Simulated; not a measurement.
# LiSiH2+: an energy map over bond length Si2–H3 and bond length Si2–H4

A grid of calculations on H2LiSi, SMILES [Li][SiH2+], charge +1, to see where the energy is lowest and how it rises around there.

Program: an electronic-structure code. Level of theory: RKS PBE0-D4/def2-TZVP. These are calculated values, not measurements.

## (1) Starting geometry

SMILES `[Li][SiH2+]`, 4 atoms, charge 1, spin multiplicity 1.

Atoms are counted from 1 here; the program's logs count them from 0.

Bond lengths: Li1–Si2 2.649 Å, Si2–H3 1.514 Å, Si2–H4 1.514 Å. Angles: Li1–Si2–H3 129.6°, Li1–Si2–H4 129.5°, H3–Si2–H4 100.9°.

Coordinates:

```xyz
4
H2LiSi
Li   -2.34965    0.55167   -0.52000
Si    0.17190   -0.04053    0.03737
H     0.89018   -1.37115   -0.04165
H     1.28757    0.86001    0.52428
```

## (3) Setting up the map

- bond length Si2–H3: 15 values from 1.225 to 2.241 Å
- bond length Si2–H4: 15 values from 1.225 to 2.241 Å

Nothing else is relaxed (all other coordinates rigid). Energies count from the relaxed molecule at the same level. Points are written as (first, second).

(The set-up runs are not shown.)

## (4) Grid point (1.370 Å, 1.733 Å)

Input file input.yaml:

```yaml
crystal:
  periodic: [false, false, false]
  atoms:
    - { symbol: Li, position_ang: [-2.314084, 0.543034, -0.512368] }
    - { symbol: Si, position_ang: [0.17173, -0.04032, 0.038015] }
    - { symbol: H, position_ang: [0.815727, -1.247224, -0.036483] }
    - { symbol: H, position_ang: [1.443847, 0.996767, 0.594304] }
total_charge: 1
basis:
  gaussian: { orbitals: def2-TZVP }
hamiltonian:
  xc: pbe0
  dispersion: d4
output:
  forces: true
```

Command:

```bash
$ dft run input.yaml --threads 1 --pin off --max-ram 2560MiB --backend cpu --events-out ev --progress --plain --runs-dir out
```


Before running it: what results should come out? Wanted: lowest point; highest computed point; largest force on an atom.

**Answer**, as computed:

| quantity | value |
| --- | --- |
| lowest point | (1.515 Å, 1.515 Å), 0.7 kJ/mol |
| highest computed point | (2.241 Å, 2.241 Å), 372 kJ/mol above the lowest |
| largest force on an atom (eV/Å) | 0.4 at (1.515 Å, 1.515 Å) to 10.9 at (1.225 Å, 1.225 Å); 0.4 at the lowest point |
| time for the whole task | 2 min on 1 thread, shared host |

In words: The lowest computed point is at (1.515 Å, 1.515 Å), 0.7 kJ/mol from the relaxed molecule at the same level. No other kind of well shows on this grid. The highest computed point, (2.241 Å, 2.241 Å), lies 372 kJ/mol above the lowest. Round the minimum the two coordinates are nearly uncoupled.

Hardware used for the timed run behind this: one thread of Arm Neoverse V1. The machine was shared, and the program was a development build.
